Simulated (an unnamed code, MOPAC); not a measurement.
Species: methanethiol, CH4S, charge 0, multiplicity 1. SMILES: CS
Geometry from a B3LYP-D3(BJ)/def2-TZVP (unnamed code) optimisation:
```
C
H 1 1.0879
H 1 1.0879 2 110.33
H 1 1.0886 2 108.79 3 -119.26
S 1 1.8231 2 111.32 4 -116.63
H 5 1.3429 1 97.06 2 -61.78
```
Charge 0, spin multiplicity 1.

Wanted: vertical ionisation energy to the doublet, in eV. Conventions: no spin-orbit coupling; dispersion terms only where a functional's name holds one; UHF or UKS for open shells; six Cartesian d functions in 6-31G* and its kin unless marked 5d; each state is the SCF solution reached for its charge and spin; non-relativistic. First-principles rows: single points at B3LYP-D3(BJ) geometries (unnamed code). Semi-empirical rows: differences of heats of formation at the shared geometry for vertical values.

```
species            coefficient  E at B3LYP/6-31G* (unnamed code), Eh  E at wB97M-V/def2-TZVPD (unnamed code), Eh  heat of formation at AM1 (MOPAC), kcal/mol
-----------------  -----------  ------------------------------  ------------------------------------  ------------------------------------------
charge 1, doublet           +1                      -438.35382                            -438.32574                                      201.31
charge 0, singlet           -1                      -438.69821                            -438.67275                                       -2.54
```

Measured values: CCCBDB table in ASE; they hold spin-orbit and core effects.  Value to compare with, the measured value: 9.44 eV. 1 Eh = 27.2114 eV and 1 eV = 23.0605 kcal/mol.

Problem. Work the quantity out at each level, and compare with the measured value.

Solution. 
- B3LYP/6-31G*: the sum of coefficient times E is 0.34439 Eh, or 9.371 eV. Result: 9.37 eV. Its error against the measured value is -0.07 eV.
- wB97M-V/def2-TZVPD: the sum of coefficient times E is 0.34701 Eh, or 9.443 eV. Result: 9.44 eV. Its error against the measured value is 0.00 eV.
- AM1: the sum of coefficient times heat of formation is 203.85 kcal/mol, or 8.84 eV. Its error against the measured value is -0.60 eV.
